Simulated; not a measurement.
Consider the substitution at a C–C bond: `CC(O)(F)CO` + `NC=C=O` → `O=C=CNCO` + `CC(O)F`.

Isolated molecules relaxed with PBE0-D4/def2-TZVP; ΔE leaves out vibrations. CCSD(T)/CBS adds triple-zeta CCSD(T) − MP2 to the extrapolated MP2 energy (def2 sets, frozen cores). Functionals use def2-TZVPP. B3LYP here is the variant with VWN-RPA as its local correlation; programs differ in this. One conformer a species, not always the lowest.

| level | ΔE (kJ/mol) | difference from CCSD(T)/CBS |
| --- | --- | --- |
| PBE-D4 | 36.2 | -5.6 |
| r2SCAN-D4 | 40.9 | -0.9 |
| PBE0-D4 | 38.4 | -3.4 |
| B3LYP-D4 | 36.4 | -5.4 |
| ωB97X-V | 41.3 | -0.5 |
| ωB97M-V | 43.5 | 1.7 |
| B2PLYP | 36.3 | -5.5 |
| PBE | 34.0 | -7.8 |
| r2SCAN | 40.4 | -1.4 |
| PBE0 | 36.6 | -5.2 |
| B3LYP | 32.9 | -8.9 |
| HF/def2-TZVPP | 32.8 | -9.0 |
| MP2/def2-TZVPP | 41.1 | -0.7 |
| SCS-MP2/def2-TZVPP | 38.3 | -3.5 |
| CCSD/def2-TZVPP | 40.6 | -1.2 |
| CCSD(T)/def2-TZVPP | 41.4 | -0.4 |
| HF/def2-QZVPP | 31.9 | -9.9 |
| MP2/def2-QZVPP | 41.0 | -0.8 |
| SCS-MP2/def2-QZVPP | 38.3 | -3.5 |
| HF/CBS(def2) | 31.7 | -10.1 |
| MP2/CBS(def2) | 41.5 | -0.3 |
| CCSD/CBS(def2) | 41.0 | -0.8 |
| CCSD(T)/CBS | 41.8 | 0 |

Largest T1 diagnostic among the species: 0.015.

In def2-TZVPP, CCSD(T) changes the Hartree–Fock value by +8.7 kJ/mol (the triples alone add +0.8 kJ/mol) and MP2 changes it by +8.3 kJ/mol. The D4 term adds +3.5 kJ/mol with B3LYP and +1.8 kJ/mol with PBE0; it sums over pairs of atoms, weighted by their polarisabilities, and B3LYP, whose exchange is more repulsive, gets the larger term.

CCSD(T)/CBS has its own doubt, a few kJ/mol and more with outer-core shells, so smaller differences from it don't rank the levels.

Wall times of runs on species here (7 to 13 atoms): PBE-D4/def2-TZVPP single point (4 runs), 1.4 to 11 s each on 2 to 4 threads, plus one NVIDIA H100 GPU for one of the runs; PBE0-D4/def2-TZVP vibrational analysis (2 runs), 47 s to 3.9 min each on 2 threads. They ran on various AMD EPYC, Arm Neoverse and Intel Xeon processors. The hosts and some GPUs were shared with other jobs. The program was a development build.
